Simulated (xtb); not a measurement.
xtb input (GFN-FF):

```bash
xtb mol.xyz --gfnff --opt tight --chrg 0 --uhf 0
```
mol.xyz:
```
5

Si    -0.00000000     0.00000000    -0.00000000
F      0.90266225     0.93537042     0.87570553
F     -0.88062488    -0.89967856     0.93362490
F     -0.92886782     0.87391074    -0.91107724
F      0.90683044    -0.90960260    -0.89825319
```

End of the output:

```
         :::::::::::::::::::::::::::::::::::::::::::::::::::::
         ::                     SUMMARY                     ::
         :::::::::::::::::::::::::::::::::::::::::::::::::::::
         :: total energy              -0.423439833326 Eh    ::
         :: gradient norm              0.000129719813 Eh/a0 ::
         ::.................................................::
         :: bond energy               -0.373085212331 Eh    ::
         :: angle energy               0.010202680119 Eh    ::
         :: torsion energy             0.000000000000 Eh    ::
         :: repulsion energy           0.044663847866 Eh    ::
         :: electrostat energy        -0.103928465297 Eh    ::
         :: dispersion energy         -0.001292683684 Eh    ::
         :: HB energy                  0.000000000000 Eh    ::
         :: XB energy                  0.000000000000 Eh    ::
         :: bonded atm energy          0.000000000000 Eh    ::
         :: external energy            0.000000000000 Eh    ::
         :: add. restraining           0.000000000000 Eh    ::
         :: total charge              -0.000000000000 e     ::
         :::::::::::::::::::::::::::::::::::::::::::::::::::::

           -------------------------------------------------
          |                Property Printout                |
           -------------------------------------------------

molecular dipole:
                 x           y           z       tot (Debye)
 q only:        0.000      -0.000      -0.000       0.000
           -------------------------------------------------
          |                Geometry Summary                 |
           -------------------------------------------------

      molecular mass/u    :      104.0791113
   center of mass at/Å    :       -0.0000000      -0.0000000      -0.0000000
  moments of inertia/u·Å² :        0.1267032E+03   0.1267032E+03   0.1267032E+03
rotational constants/cm⁻¹ :        0.1330482E+00   0.1330482E+00   0.1330482E+00

 * 4 selected distances

     #   Z          #   Z                                           value/Å
     1  14 Si       2   9 F                                       1.5814332 (max)
     1  14 Si       3   9 F                                       1.5814332
     1  14 Si       4   9 F                                       1.5814332
     1  14 Si       5   9 F                                       1.5814332 (min)

 * 1 distinct bonds (by element types)

   Z      Z             #   av. dist./Å        max./Å        min./Å
   9 F   14 Si          4     1.5814332     1.5814332     1.5814332

optimized geometry written to: xtbopt.xyz

           -------------------------------------------------
          | TOTAL ENERGY               -0.423439833326 Eh   |
          | GRADIENT NORM               0.000129719813 Eh/α |
           -------------------------------------------------
########################################################################
[WARNING] Runtime exception occurred
-1- gfnff_setup: Could not read topology file.
########################################################################

------------------------------------------------------------------------
------------------------------------------------------------------------
Note: The following floating-point exceptions are signalling: IEEE_UNDERFLOW_FLAG IEEE_DENORMAL
normal termination of xtb
 total:
 SCF:
 ANC optimizer:
```
